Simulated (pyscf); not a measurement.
Elementary routes open to SnH₂ [singlet] + water (H₂O) in the gas phase (singlet surface):
A. HO–SnH₃ (H–O broken; O–Sn, H–Sn formed)
B. HO–SnH: [singlet] + hydrogen (H₂) (H–Sn, H–O broken; O–Sn, H–H formed)

Optimised with ωB97X-D3(BJ)/def2-SVP in PySCF.

**Question.** Rank the routes by free-energy barrier at 298 K, lowest first, for ωB97M-D3(BJ)/def2-TZVP energies (ideal gas, 1 atm, RRHO with modes under 100 cm⁻¹ raised to 100, one conformer, R ln 2 for chiral ones without a mode under 150 cm⁻¹).

**Answer.** B (0.70 eV), A (1.66 eV)

Route B is the fastest of these, ahead of the next by 0.97 eV. The products of B lie at ΔG = -0.58 eV from the separated reactants. At 1200 K B is still the fastest. A: On the reactant side the descent ends in an adduct with a O–Sn contact (not fully relaxed), 0.69 eV under the separated species and 1.91 eV under the saddle at ωB97X-D3(BJ)/def2-TZVP. B: On the reactant side the descent ends in an adduct with a O–Sn contact, 0.69 eV under the separated species and 0.93 eV under the saddle at ωB97X-D3(BJ)/def2-TZVP. Only these routes are compared; each barrier is that of the saddle found, and lower ones may exist. One closed-shell reference is unstable to symmetry breaking; treat the single-reference values with care. Elements past Kr carry the def2 core potentials, without spin-orbit coupling.
